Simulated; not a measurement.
**One arrangement of a pair**

The pair of CO2 (SMILES O=C=O, atoms 1–3) and OCS (SMILES O=C=S, atoms 4–6), both closed shells, in one local arrangement (a lower one may exist), relaxed at PBE0-D4/def2-TZVP:

| atom | x (Å) | y (Å) | z (Å) |
| --- | --- | --- | --- |
| O1 | 0.0262 | -1.1489 | -2.3605 |
| C2 | 0.0987 | -0.1003 | -1.8794 |
| O3 | 0.1718 | 0.9529 | -1.4044 |
| O4 | -0.1518 | -0.9371 | 1.1185 |
| C5 | -0.1043 | -0.0087 | 1.8019 |
| S6 | -0.0405 | 1.2422 | 2.7240 |

Computed with an electronic-structure code (basis: def2-TZVPPD, with def2-QZVPPD for the basis limit); correlated methods freeze the cores. B3LYP uses VWN-RPA correlation. Extrapolation: Hartree–Fock as exp(−7.88 √X), correlation as X^−2.97. Interaction energies count from these two fragments, frozen as in the pair, with the counterpoise correction; negative means bound.

Problem. What is the interaction energy by CCSD(T) at an estimated basis limit (MP2 extrapolated from triple and quadruple zeta, plus CCSD(T) − MP2 in triple zeta)? (An estimate is asked for; the value comes from the calculation.)

Solution. Computed: -5.5 kJ/mol. Hartree–Fock alone gives -0.5 kJ/mol at the basis limit. It counts from the two fragments frozen as in the pair.

The same quantity by other methods in triple zeta, and each one's difference from that estimate:
```csv
method,E_int (kJ/mol),difference
PBE-D4,-5.8,-0.2
revPBE-D4,-5.8,-0.2
BLYP-D4,-5.7,-0.1
r2SCAN-D4,-5.8,-0.2
B97M-V,-5.0,0.6
PBE0-D4,-5.6,0.0
B3LYP-D4,-6.1,-0.5
HSE06-D4,-5.5,0.0
wB97X-V,-5.4,0.1
wB97M-V,-5.3,0.2
B2PLYP,-2.5,3.0
HF,-0.5,5.1
MP2,-4.9,0.6
CCSD,-4.0,1.5
CCSD(T),-4.9,0.6
```
Differences are method less estimate.

Basis-set superposition shift (counterpoise-corrected less uncorrected): CCSD(T) 1.5; MP2 1.5; HF 0.1; PBE0-D4 0.1; wB97M-V 0.1 kJ/mol.

No T1 diagnostic of these runs exceeds 0.021.

For scale, one of the runs: CCSD(T)/def2-TZVPPD, 245 basis functions, launched by `dft run in.yaml --threads 4 --pin off --events-out ev --progress --plain --max-ram 9574MiB`. The run took 2.2 min on 4 CPU threads of an Intel Xeon Platinum 8259CL (shared host), with 5.2 GiB of host memory at its peak.
